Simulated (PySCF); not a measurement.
Isomers of C3H7N. Level of theory: PySCF 2.14.0, PBE0-D3(BJ)/def2-SVP geometry optimisation, gas phase. Energies are electronic, without zero-point or thermal terms, for one conformer each. No frequencies were run at this level. Point groups hold within 0.08 Å.

Question: Rank from lowest to highest electronic energy at this level (kcal/mol).
A. 2-methylaziridine (`C[C@@H]1CN1`)
B. azetidine (`C1CNC1`)
C. `CN1CC1`
D. 2-propanimine, `CC(C)=N`
E. `[CH2:1]=[CH:2][CH2:3][NH2:4]` with C1–C2–C3–N4 128°, C2–C3–N4–H -68° and 174° (allylamine)
F. `N(/C)=C/C`
G. `[NH2:1][CH:2]1[CH2:3][CH2:4]1` with H–N1–C2–C3 26° and 144° (cyclopropylamine)

Answer: D (0.0), F (11.9), E (15.3), G (15.6), A (18.0), B (18.3), C (24.6).

As drawn, the lowest has a C=N bond and an N–H bond, which the highest lacks; the highest has a three-membered ring, which the lowest lacks. Neighbours under 2.5 kcal/mol apart (C=CCN and NC1CC1; NC1CC1 and C[C@@H]1CN1; C[C@@H]1CN1 and C1CNC1) can change places with a better method, another conformer or zero-point energy.

| SMILES | E (Eh) | E rel (kcal/mol) | dipole (D) | point group | A, B, C (MHz) |
| --- | --- | --- | --- | --- | --- |
| CC(C)=N | -172.94195 | 0.0 | 2.35 | Cs | 9741, 8520, 4818 |
| C/C=N\C | -172.92302 | 11.9 | 2.12 | near Cs | 16818, 5827, 4576 |
| C=CCN | -172.91759 | 15.3 | 1.31 | C1 | 25981, 4237, 4104 |
| NC1CC1 | -172.91714 | 15.6 | 1.17 | – | 16334, 6640, 5804 |
| C[C@@H]1CN1 | -172.91335 | 18.0 | 1.79 | C1 | 17003, 6570, 5851 |
| C1CNC1 | -172.91276 | 18.3 | 1.16 | Cs | 11590, 11535, 6691 |
| CN1CC1 | -172.90278 | 24.6 | 1.18 | Cs | 16789, 7251, 6144 |

Q: As an exercise, what shares would exp(−E/RT) give at 2000 K from these electronic energies alone (no entropy, no degeneracies)?

A: RT = 3.974 kcal/mol: CC(C)=N 89.7 %, C/C=N\C 4.5 %, C=CCN 1.9 %, NC1CC1 1.8 %, C[C@@H]1CN1 1.0 %, C1CNC1 0.9 %, CN1CC1 0.2 %.

Cost: 7 timed runs behind this (PBE0-D3(BJ)/def2-SVP geometry optimisation; inputs of 11 atoms) took 6.5 to 40 s of wall time each (median 24 s), on one thread of various Arm Neoverse processors (where recorded). Some hosts were shared with other jobs, which can slow a run.
